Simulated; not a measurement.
Wurtzite InN, treated with rVV10 (PAW).

The input as run:

Input:
```yaml
crystal:
  lattice:
    - [1.7859083099, -3.0932839304, 0.0]
    - [1.7859083099, 3.0932839304, 0.0]
    - [0.0, 0.0, 5.7874387764]
  atoms:
    - { symbol: In, position: [0.6666666667, 0.3333333333, 0.5004683751] }
    - { symbol: In, position: [0.3333333333, 0.6666666667, 0.0004683751] }
    - { symbol: N, position: [0.6666666667, 0.3333333333, 0.8785316249] }
    - { symbol: N, position: [0.3333333333, 0.6666666667, 0.3785316249] }
basis:
  ecutwfc: 520
  ecutrho_ratio: 4
  xc_grid: 2
kpoints:
  mp_grid: { grid: [12, 12, 6] }
hamiltonian:
  xc: { exchange: rpw86, correlation: pbe }
  dispersion: rvv10
  pseudopotentials: { kind: paw }
scf:
  occupations: { method: fermi_dirac, width: 0.01 }
output:
  forces: true
  stress: true
  eigenvalues: true
relax:
  f_tol: 0.004
  escape_saddle: false
  max_steps: 80
  cell: { stress_tol: 0.02, fix: [volume] }
```

Excerpt of the program's output:

```
Relaxation: its limit of steps is 80 (relax.max_steps)
Crystal: 4 atoms, lattice volume = 63.943 Å³
Basis set: ecut = 520 eV, 1761 PW (Γ), exchange–correlation on 54×54×90 points (8 copies of the dense FFT grid, shifted against one another)
Bands: 22, of which v1, the nominal top of the filled ones, is band 18 counted from 1 (17 counted from 0)
Symmetry: 12 space group operations
Space group: P63mc (ITA 186), of the structure as read, at distance tolerance 4.0e-5 Å
k-points: 76 of 864 (time reversal used)
Functional: x = rpw86, c = pbe(β = 0.06672455060314922) + rvv10(b = 6.3, C = 0.0093)
SCF iter   1: F=—  HF=-12058.437306 eV  |F-HF|=—  |Δ(HF+E_count)|=         —  Δρ=9.29e-3  dr2=3.26e-2
SCF iter   2: F=—  HF=-12058.428477 eV  |F-HF|=—  |Δ(HF+E_count)|=   8.83e-3  Δρ=2.71e-3  dr2=4.23e-3
  ...
SCF 1 converged in 6 iterations: F = -12058.427197 eV  dr2 = 4.06e-8
Crystal: 4 atoms, lattice volume = 63.943 Å³
Initial density: handed on by an earlier stage of this run
SCF 2 converged in 4 iterations: F = -12058.427199 eV  dr2 = 3.13e-9
Crystal: 4 atoms, lattice volume = 63.943 Å³
SCF iter   3: F=—  HF=-12058.427199 eV  |F-HF|=—  |Δ(HF+E_count)|=    0.00e0  Δρ=5.66e-7  dr2=2.31e-10
SCF iter   4: F=-12058.427199 eV  HF=-12058.427199 eV  |F-HF|=5.46e-12  |Δ(HF+E_count)|=  5.46e-12  Δρ=7.23e-8  dr2=3.80e-12
SCF 3 converged in 4 iterations: F = -12058.427199 eV  dr2 = 3.80e-12
SCF converged after 4 iterations
Free energy (F): -12058.427199 eV
Internal energy: -12058.427158 eV  (E = F + TS)
E sigma→0 (E₀):  -12058.427179 eV
Fermi energy:    9.078974 eV
--- Forces (eV/Å), atoms counted from 1 ---
  atom   1  In    -0.00000000    -0.00000000    -0.00035798
  atom   2  In    -0.00000000     0.00000000    -0.00035798
  atom   3  N      0.00000000     0.00000000     0.00039564
  atom   4  N      0.00000000    -0.00000000     0.00039564
--- Stress (GPa, compression-positive) ---
        2.517664      -0.000000       0.000000
       -0.000000       2.517664       0.000000
        0.000000       0.000000       2.530552
  P = ⅓ Tr σ = 2.5220 GPa (25.220 kbar)
```

The cell is one volume of an energy–volume scan, off the minimum.

The PAW data were made under PBE.

Note: the gap of the solid is closed in this run. Note: the run finds no gap at this volume, although the solid has one.

The program is a first-principles code.
